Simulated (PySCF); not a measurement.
Molecule: SMILES O=S(C)(=O)O, CH₄O₃S.

Mapped SMILES: `[CH3:1][S:2](=[O:3])(=[O:4])[OH:5]` (H(Xn): hydrogen on atom n).

Geometry PBE0-D3(BJ)/def2-SVP throughout; GIAO in PySCF, gas phase, one conformer, non-relativistic; equivalent atoms averaged; functional PBE0.

Question: How do the shifts δ (against TMS, CS2, H2O at the same level) depend on the basis set? (ppm; last column core-seconds on shared hosts with different chips, so compare them loosely)

Answer: 
```csv
basis set,functions,C1,S2,O3/O4,O5,H(C1),H(O5),core-s
STO-3G,33,24.7,-25.4,134.5,87.1,1.98,0.05,2.4
6-31G,57,44.2,278.8,225.5,197.6,2.84,3.17,4.5
pcSseg-0,57,51.2,342.1,270.5,211.1,3.47,2.76,3.5
6-31G*,82,38.0,298.9,211.3,187.4,2.36,4.17,6.1
def2-SVP,94,40.0,316.0,237.6,202.2,2.67,3.74,6.4
cc-pVDZ,94,40.5,290.7,236.3,203.2,2.52,3.64,6.1
pcSseg-1,112,43.7,322.3,257.2,219.6,2.81,4.45,5.8
aug-cc-pVDZ,155,40.8,299.3,228.2,202.1,2.97,4.42,12
"6-311+G(2d,p)",167,42.5,349.9,249.9,215.3,2.93,4.54,15
def2-TZVP,185,41.7,365.4,253.7,218.7,2.75,4.51,17
cc-pVTZ,210,41.6,327.3,246.4,214.4,2.78,4.59,18
IGLO-III,224,43.4,356.5,257.4,221.4,2.90,4.83,18
pcSseg-2,243,42.3,353.6,252.0,218.3,2.74,4.83,17
```

Question: Which nucleus moves most, in ppm?

Answer: S2 (sulfonyl sulfur): from -25.4 ppm with STO-3G to 365.4 ppm with def2-TZVP. The smallest spread is 1.50 ppm, at H(C1). Proton shifts span only some 12 ppm, so a few tenths of a ppm matter as much there as several ppm in carbon.

Question: Taking the largest basis, pcSseg-2 (243 functions), as the yardstick, rank the others by their worst heavy-atom deviation.

Answer: 6-311+G(2d,p) 3.7 ppm (167 functions), IGLO-III 5.4 ppm (224 functions), def2-TZVP 11.8 ppm (185 functions), pcSseg-0 18.6 ppm (57 functions), cc-pVTZ 26.3 ppm (210 functions), pcSseg-1 31.2 ppm (112 functions), def2-SVP 37.6 ppm (94 functions), aug-cc-pVDZ 54.3 ppm (155 functions), 6-31G* 54.7 ppm (82 functions), cc-pVDZ 62.8 ppm (94 functions), 6-31G 74.8 ppm (57 functions), STO-3G 378.9 ppm (33 functions).

A small basis that lands close on one nucleus may do so by chance; judge by the trend and by all nuclei.

Hardware for the timed runs behind this: one thread of Arm Neoverse V1 or Arm Neoverse V2 (where recorded). Some machines were shared with other jobs.
